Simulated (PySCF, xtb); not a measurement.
Acid–base and redox partners of CC#N. Isolated molecules, 0 K electronic values unless said otherwise. Strings in code marks are SMILES.

Quantity: gas-phase deprotonation enthalpy at 298 K, in kJ/mol. Enthalpy corrections at 298 K come from GFN2-xTB frequencies (xtb). Levels without diffuse functions put anions too high.

Case: proton removed from C1: `[CH2-]C#N`. The other species in the difference include `CC#N` (neutral, multiplicity 1). Geometry of `[CH2-]C#N` (charge -1, multiplicity 1, Å):

```xyz
5

C     -0.5905     0.0279    -0.0990
C      0.7983     0.0035    -0.1372
N      1.9895    -0.0027    -0.1059
H     -1.0825     0.8604    -0.6135
H     -1.1027    -0.9348    -0.2030
```

**Question.** What is the computed gas-phase deprotonation enthalpy at 298 K (HF/STO-3G // PBE-D3(BJ)/def2-TZVPD (PySCF))?

**Answer.** 2045.8 kJ/mol.
